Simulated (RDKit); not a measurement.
# C3H9O+ (SMILES C[O+](C)C) at 3 levels

We compute a comparison of 3 runs (MMFF94, UFF, extended Hückel) of C3H9O+. Input form: a Python script.

The calculation is run with RDKit 2026.09.1.

1 further run of the same task is left out (set aside as unsound or not needed).

## 1. The system as given

The species is C3H9O+ (13 atoms), meant as a singlet with charge +1. As SMILES, `C[O+](C)C`. The shape is that of a PBE0-D4/def2-TZVP optimisation.

Bond lengths: C1–O2 1.464 Å, O2–C3 1.464 Å, O2–C4 1.464 Å, C1–H5 1.087 Å, C1–H6 1.087 Å, C1–H7 1.090 Å, C3–H8 1.087 Å, C3–H9 1.091 Å, C3–H10 1.087 Å, C4–H11 1.087 Å, C4–H12 1.087 Å, C4–H13 1.090 Å. Some angles: C1–O2–C3 113.9°, C1–O2–C4 113.9°, C3–O2–C4 113.9°, O2–C1–H5 106.5°, O2–C1–H6 106.5°, O2–C1–H7 109.1°, O2–C3–H8 106.5°, O2–C3–H9 109.1°, O2–C3–H10 106.5°, O2–C4–H11 106.5°.

## 2. A single-point energy at MMFF94 (run 1)

Contents of mol.xyz:

```xyz
13

C     -0.494700     1.015500    -0.855300
O     -0.350700    -0.022200     0.167600
C      0.557300     0.342200     1.256900
C     -0.115600    -1.361100    -0.376300
H     -1.282300     0.680500    -1.524900
H     -0.790400     1.922200    -0.334600
H      0.455900     1.137400    -1.375400
H      0.198700     1.288300     1.653100
H      1.570900     0.424900     0.863200
H      0.475500    -0.444300     2.002100
H     -0.924500    -1.555900    -1.075100
H     -0.158600    -2.047200     0.465200
H      0.858200    -1.380400    -0.866700
```

Contents of job.py:

```python
# MMFF94 energy with RDKit
import json
import numpy as np
from rdkit import Chem
from rdkit.Chem import AllChem
from rdkit.Chem import rdDetermineBonds

m = Chem.MolFromXYZFile("mol.xyz")
rdDetermineBonds.DetermineBonds(m, charge=1)
print("perceived SMILES:", Chem.MolToSmiles(Chem.RemoveHs(m)))
symbols = [a.GetSymbol() for a in m.GetAtoms()]
start = m.GetConformer().GetPositions().copy()

props = AllChem.MMFFGetMoleculeProperties(m, mmffVariant="MMFF94")
ff = AllChem.MMFFGetMoleculeForceField(m, props)
e = ff.CalcEnergy()
g = np.array(ff.CalcGrad()).reshape(-1, 3)
print(f"MMFF94 energy {e:.5f} kcal/mol, gradient norm {np.linalg.norm(g):.4f} kcal/mol/angstrom")
print("atom  type  charge   gradient")
for i, a in enumerate(symbols):
    print(f"{a:<2}{i + 1:<3} {props.GetMMFFAtomType(i):4d} {props.GetMMFFPartialCharge(i):8.4f}  " + " ".join(f"{c:9.4f}" for c in g[i]))
names = ["Bond", "Angle", "StretchBend", "Oop", "Torsion", "VdW", "Ele"]
terms = []
for name in names:
    for other in names:
        getattr(props, f"SetMMFF{other}Term")(other == name)
    terms.append(AllChem.MMFFGetMoleculeForceField(m, props).CalcEnergy())
    print(f"{name:<12} {terms[-1]:11.5f} kcal/mol")
json.dump(dict(symbols=symbols, start=start.tolist(), energy=e, gradient=g.tolist(), charges_other=[props.GetMMFFPartialCharge(i) for i in range(len(symbols))], atom_types=[str(props.GetMMFFAtomType(i)) for i in range(len(symbols))], energy_term_names=names, energy_terms=terms), open("results.json", "w"))
```

Launch:

```sh
$ python job.py
```

The log of the run:

```text
perceived SMILES: C[O+](C)C
MMFF94 energy 11.60191 kcal/mol, gradient norm 77.1939 kcal/mol/angstrom
atom  type  charge   gradient
C 1      1   0.2830    -6.4724   29.6661  -28.1637
O 2     49   0.1510   -15.2099   -0.9792    7.2593
C 3      1   0.2830    23.5896   10.2747   32.4550
C 4      1   0.2830     4.2767  -38.5807  -14.4550
H 5      5   0.0000     2.8841   -5.4708    6.6053
H 6      5   0.0000     2.1345   -7.4635    4.7223
H 7      5   0.0000    -0.1023   -2.2794    2.4060
H 8      5   0.0000    -3.8830   -3.6031   -7.3840
H 9      5   0.0000    -2.3153   -0.8031   -2.1871
H 10     5   0.0000    -4.3309   -0.7740   -7.9560
H 11     5   0.0000     0.7847    8.1821    3.9233
H 12     5   0.0000    -0.4752    8.9507    1.4178
H 13     5   0.0000    -0.8806    2.8802    1.3566
Bond             3.54298 kcal/mol
Angle            1.75254 kcal/mol
StretchBend      0.10549 kcal/mol
Oop              0.00000 kcal/mol
Torsion          0.05459 kcal/mol
VdW              6.14632 kcal/mol
Ele              0.00000 kcal/mol
```

Run time: 0.2 s. Hardware: 1 thread of Arm Neoverse V1, shared host.

## 3. A single-point energy at UFF (run 2)

Contents of mol.sdf:

```

     RDKit          3D

 13 12  0  0  0  0  0  0  0  0999 V2000
   -0.4947    1.0155   -0.8553 C   0  0  0  0  0  0  0  0  0  0  0  0
   -0.3507   -0.0222    0.1676 O   0  0  0  0  0  0  0  0  0  0  0  0
    0.5573    0.3422    1.2569 C   0  0  0  0  0  0  0  0  0  0  0  0
   -0.1156   -1.3611   -0.3763 C   0  0  0  0  0  0  0  0  0  0  0  0
   -1.2823    0.6805   -1.5249 H   0  0  0  0  0  0  0  0  0  0  0  0
   -0.7904    1.9222   -0.3346 H   0  0  0  0  0  0  0  0  0  0  0  0
    0.4559    1.1374   -1.3754 H   0  0  0  0  0  0  0  0  0  0  0  0
    0.1987    1.2883    1.6531 H   0  0  0  0  0  0  0  0  0  0  0  0
    1.5709    0.4249    0.8632 H   0  0  0  0  0  0  0  0  0  0  0  0
    0.4755   -0.4443    2.0021 H   0  0  0  0  0  0  0  0  0  0  0  0
   -0.9245   -1.5559   -1.0751 H   0  0  0  0  0  0  0  0  0  0  0  0
   -0.1586   -2.0472    0.4652 H   0  0  0  0  0  0  0  0  0  0  0  0
    0.8582   -1.3804   -0.8667 H   0  0  0  0  0  0  0  0  0  0  0  0
  2  1  1  0
  3  2  1  0
  4  2  1  0
  5  1  1  0
  6  1  1  0
  7  1  1  0
  8  3  1  0
  9  3  1  0
 10  3  1  0
 11  4  1  0
 12  4  1  0
 13  4  1  0
M  CHG  1   2   1
M  END
$$$$
```

Contents of ff.py:

```python
import json
import numpy as np
from rdkit import Chem
from rdkit.Chem import AllChem

mol = Chem.MolFromMolFile("mol.sdf", removeHs=False)
symbols = [a.GetSymbol() for a in mol.GetAtoms()]
start = mol.GetConformer().GetPositions().copy()

ff = AllChem.UFFGetMoleculeForceField(mol)
e = ff.CalcEnergy()
g = np.array(ff.CalcGrad()).reshape(-1, 3)
print(f"UFF energy {e:.5f} kcal/mol, gradient norm {np.linalg.norm(g):.4f} kcal/mol/angstrom")
json.dump(dict(symbols=symbols, start=start.tolist(), energy=e, gradient=g.tolist()), open("results.json", "w"))
```

Launch:

```sh
$ python ff.py
```

The log of the run:

```text
UFF energy 28.51033 kcal/mol, gradient norm 192.5727 kcal/mol/angstrom
```

Run time: 0.2 s. Hardware: 1 thread of Arm Neoverse V1, shared host.

## 4. The charge distribution at extended Hückel (run 3)

mol.xyz is that of step 2.

Contents of ff.py:

```python
import json
import numpy as np
from rdkit import Chem
from rdkit.Chem import AllChem
from rdkit.Chem import rdDetermineBonds
from rdkit.Chem import rdEHTTools

m = Chem.MolFromXYZFile("mol.xyz")
symbols = [a.GetSymbol() for a in m.GetAtoms()]
start = m.GetConformer().GetPositions().copy()

m.GetAtomWithIdx(0).SetFormalCharge(1)  # sets the electron count
ok, res = rdEHTTools.RunMol(m, keepOverlapAndHamiltonianMatrices=True)
if not ok:
    raise RuntimeError("the extended Hueckel run failed")
eps = np.array(res.GetOrbitalEnergies())
nel = res.numElectrons
homo = (nel + 1) // 2 - 1
print(f"{res.numOrbitals} orbitals, {nel} valence electrons, sum of one-electron energies {res.totalEnergy:.4f} eV")
for i in range(max(0, homo - 3), min(len(eps), homo + 4)):
    print(f"{i + 1:4d} {eps[i]:10.4f} eV", "(HOMO)" if i == homo else "(LUMO)" if i == homo + 1 else "")
q = np.array(res.GetAtomicCharges())
print("Mulliken charges:", " ".join(f"{a}{i + 1}={c:+.3f}" for i, (a, c) in enumerate(zip(symbols, q))))
op = res.GetReducedOverlapPopulationMatrix()
pairs = [(k, i, op[i * (i + 1) // 2 + k]) for i in range(len(symbols)) for k in range(i) if abs(op[i * (i + 1) // 2 + k]) > 0.1]
print("reduced overlap populations above 0.1")
for k, i, p in pairs:
    print(f"  {symbols[k]}{k + 1}-{symbols[i]}{i + 1} {p:7.3f}")
json.dump(dict(symbols=symbols, start=start.tolist(), energy=res.totalEnergy * 23.060548, homo=eps[homo], lumo=eps[homo + 1] if homo + 1 < len(eps) else None, orbital_energies=eps.round(4).tolist(), charges_mulliken=q.tolist(), bond_orders=[[k + 1, i + 1, round(p, 4)] for k, i, p in pairs], nel=nel), open("results.json", "w"))
```

Launch:

```sh
$ python ff.py
```

The log of the run:

```text
25 orbitals, 26 valence electrons, sum of one-electron energies -490.1074 eV
  10   -15.0368 eV
  11   -15.0367 eV
  12   -14.9760 eV
  13   -13.9465 eV (HOMO)
  14    -2.9311 eV (LUMO)
  15    -2.9305 eV
  16     5.0180 eV
Mulliken charges: C1=+0.353 O2=-0.232 C3=+0.353 C4=+0.353 H5=+0.019 H6=+0.019 H7=+0.019 H8=+0.019 H9=+0.019 H10=+0.019 H11=+0.019 H12=+0.019 H13=+0.019
reduced overlap populations above 0.1
  C1-O2   0.542
  O2-C3   0.542
  O2-C4   0.542
  C1-H5   0.800
  C1-H6   0.800
  C1-H7   0.794
  C3-H8   0.800
  C3-H9   0.794
  C3-H10   0.800
  C4-H11   0.800
  C4-H12   0.800
  C4-H13   0.794
```

Run time: 0.18 s. Hardware: 1 thread of Arm Neoverse V1, shared host.

Atomic charges (e):

| atom | Mulliken |
| --- | --- |
| C1 | +0.353 |
| O2 | -0.232 |
| C3 | +0.353 |
| C4 | +0.353 |
| H5 | +0.019 |
| H6 | +0.019 |
| H7 | +0.019 |
| H8 | +0.019 |
| H9 | +0.019 |
| H10 | +0.019 |
| H11 | +0.019 |
| H12 | +0.019 |
| H13 | +0.019 |

## 5. Overview of the runs

| run | level | task | energy (Eh) | largest force (eV/Å) | wall time |
| --- | --- | --- | --- | --- | --- |
| 1 | MMFF94 | energy | 0.018489 | 1.796 | 0.2 s |
| 2 | UFF | energy | 0.045434 | 4.557 | 0.2 s |
| 3 | extended Hückel | properties | -18.011113 | – | 0.18 s |

## 6. Outcome

| quantity | value |
| --- | --- |
| run 3: sum of orbital energies | -18.01111 Eh |
| run 3: HOMO energy | -13.95 eV |
| run 3: LUMO energy | -2.93 eV |
| run 3: HOMO–LUMO gap | 11.02 eV |

In words: Force-field and semi-empirical energies have zeros of their own, so their totals don't compare. All runs together took 0.58 s, the longest 0.2 s.
